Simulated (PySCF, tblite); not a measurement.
Isomers of C4H5OP, one GFN2-xTB conformer each. Single-point energies are computed at PBE0/pcSseg-1 (PySCF, gas phase, no added dispersion term), electronic only.

```csv
SMILES,GFN2-xTB relative energy (kcal/mol)
Cc1cpco1,5.5
Cc1occp1,6.2
O=C=PC1CC1,41.3
O=[PH]1C=CC=C1,0.0
C=C(C)P=C=O,41.5
```

Conformers: `[O:1]=[C:2]=[P:3][CH:4]1[CH2:5][CH2:6]1` with C2–P3–C4–C5 94°; `[CH2:1]=[C:2]([CH3:3])[P:4]=[C:5]=[O:6]` with C1–C2–P4–C5 180°.

Task: What does PBE0/pcSseg-1 give for the same structures?

Result: 
```
        SMILES  PBE0/pcSseg-1 E (Eh)  PBE0/pcSseg-1 (kcal/mol)  GFN2-xTB (kcal/mol)  point group
      Cc1cpco1            -571.55221                       0.0                  5.5           Cs
      Cc1occp1            -571.55205                       0.1                  6.2           Cs
O=[PH]1C=CC=C1            -571.53428                      11.3                  0.0           Cs
   C=C(C)P=C=O            -571.52334                      18.1                 41.5           Cs
    O=C=PC1CC1            -571.51431                      23.8                 41.3           C1
```

GFN2-xTB puts O=[PH]1C=CC=C1 lowest instead; measured from each level's own lowest isomer, the values differ by up to 23.4 kcal/mol (C=C(C)P=C=O: 41.5 against 18.1). As drawn, the lowest has an aromatic ring, which the highest lacks; the highest has a three-membered ring, a C=O bond and cumulated double bonds, which the lowest lacks. Neighbours under 2.5 kcal/mol apart (Cc1cpco1 and Cc1occp1) can change places with a better method, another conformer or zero-point energy.

Task: Which frontier levels, dipoles and rotational constants go with these structures?

Result: 
```csv
SMILES,"HOMO (eV, PBE0/pcSseg-1)",LUMO (eV),dipole (D),"A, B, C (MHz)"
Cc1cpco1,-6.67,-0.74,1.83,"7376, 2485, 1880"
Cc1occp1,-6.58,-0.68,1.16,"5048, 3313, 2025"
O=[PH]1C=CC=C1,-7.43,-2.31,4.38,"6476, 2831, 2142"
C=C(C)P=C=O,-6.46,-2.03,1.71,"5677, 2098, 1546"
O=C=PC1CC1,-6.53,-1.80,2.02,"7061, 1758, 1515"
```

Task: What happens when harmonic zero-point energies from GFN2-xTB frequencies are added?

Result: 
```tsv
SMILES	ZPE (kcal/mol)	electronic (kcal/mol)	with ZPE (kcal/mol)
Cc1cpco1	50.2	0.0	0.0
Cc1occp1	50.2	0.1	0.1
O=[PH]1C=CC=C1	48.4	11.3	9.4
C=C(C)P=C=O	48.7	18.1	16.6
O=C=PC1CC1	49.7	23.8	23.3
```

The zero-point energies span 1.8 kcal/mol. The order is unchanged.

Wall time of the runs with 11 atoms in the input, where recorded: PBE0/pcSseg-1 NMR shielding in PySCF (5 runs), 11 to 39 s each. They ran on one thread of Arm Neoverse N1 or Arm Neoverse V1 (where recorded). Each time covers all that its run computed. Some hosts were shared with other jobs, which can slow a run.
